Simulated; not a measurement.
The gradient vanishes at this geometry of [SiCl4]+.

```xyz
5

Cl    -1.2312    -1.1931    -1.0608
Si     0.0001     0.0000     0.0000
Cl    -0.7825     1.8579    -0.0211
Cl     0.1545    -0.7764     1.8542
Cl     1.8590     0.1114    -0.7724
```
Charge +1, spin multiplicity 2.

Task: Is this stationary point a minimum or a saddle point for PBE0/def2-TZVP, unrestricted? Give the evidence from the Hessian.

Result: Saddle of order 2, 179i, 179i cm⁻¹. Vibrational wavenumbers (cm⁻¹): 179i, 179i, 96, 118, 178, 419, 457, 457, 506. The lowest imaginary mode moves mainly Si2, Cl1, Cl5. Stepping along it and relaxing lowers the energy by 25.02 kJ/mol: the bonds are kept (that point against this one: Cl–Si 1.97/2.09 against 2.02 Å; sorted bond angles differing by up to 28°, perhaps another electronic state), and the point group is then C2v (minimum). At the final point <S²> = 0.76.
